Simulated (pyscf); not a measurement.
# Loss of H₂ from H₂As–AsH₂ + silane (SiH₄), with energies of the free fragments •HAs–AsH₂ + hydrogen (H₂) + silyl (SiH₃•)

Gas phase, singlet surface, charge 0. Bonds broken: As1–H3, Si7–H8. Bonds formed: H3–H8. Optimised with ωB97X-D3(BJ)/def2-SVP in PySCF.

Transition state (Å):

```xyz
11

As    -2.1591    -1.7966     0.4591
As    -1.0723     0.1194     1.2209
H     -1.1571    -1.0869    -0.9782
H     -3.3393    -0.9092     0.0834
H     -1.9666     1.0710     1.9592
H     -0.0866    -0.2205     2.3015
Si     0.0112     1.2444    -0.7618
H     -0.5512    -0.3996    -1.3390
H      0.5016     2.3256     0.1735
H      1.2462     0.9836    -1.5702
H     -1.0970     1.8941    -1.5241
```

One imaginary mode, 805i cm⁻¹; descent along it reached the reactants on one side, and H₂ with an As–Si adduct, not free radicals, on the other.

```
bond    change  reactant side (Å)  saddle  product side
------  ------  -----------------  ------  ------------
As1–H3  breaks              1.521   1.890           3.2
Si7–H8  breaks              1.491   1.831           3.7
H3–H8    forms                2.7   0.985         0.763
```

Electronic energies relative to the separated reactants (eV). The reaction energy and reverse barrier refer to the free radicals and H₂, which this saddle doesn't lead to directly:

```csv
level,barrier,reaction energy,reverse barrier
ωB97X-D3(BJ)/def2-TZVP,2.03,+2.88,-0.85
PBE/def2-TZVP,1.77,+2.63,-0.86
r²SCAN/def2-TZVP,1.88,+2.57,-0.69
B3LYP-D3(BJ)/def2-TZVP,2.06,+2.69,-0.63
PBE0-D3(BJ)/def2-TZVP,1.84,+2.69,-0.85
M06-2X/def2-TZVP,2.17,+2.53,-0.35
ωB97M-D3(BJ)/def2-TZVP,2.26,+2.82,-0.56
HF/def2-TZVP,3.27,+2.03,1.23
```

With ωB97M-D3(BJ)/def2-TZVP energies and thermal terms (ideal gas, 1 atm, RRHO with modes under 100 cm⁻¹ raised to 100, one conformer, R ln 2 for chiral ones without a mode under 150 cm⁻¹), in eV:

```csv
T (K),ΔH‡,ΔG‡,ΔH,ΔG
298,2.19,2.64,+2.65,+2.19
600,2.22,3.07,+2.69,+1.69
900,2.26,3.49,+2.70,+1.19
1200,2.30,3.89,+2.68,+0.70
```

On the product side the descent ends in an adduct with a As–Si contact (not fully relaxed), 1.83 eV under the separated species and 0.98 eV under the saddle at ωB97X-D3(BJ)/def2-TZVP. At ωB97X-D3(BJ), PBE, r²SCAN, B3LYP-D3(BJ), PBE0-D3(BJ), M06-2X, ωB97M-D3(BJ) the saddle lies under the separated products, since the two radicals are bound to each other in the adduct (located at ωB97X-D3(BJ) alone). A negative reverse barrier here doesn't mean that the step back from the adduct is barrierless, and parting the products costs more than the saddle. This is the saddle that the search found; another between the same sides may lie lower. Elements up to Kr have no core potential and no relativistic terms here.
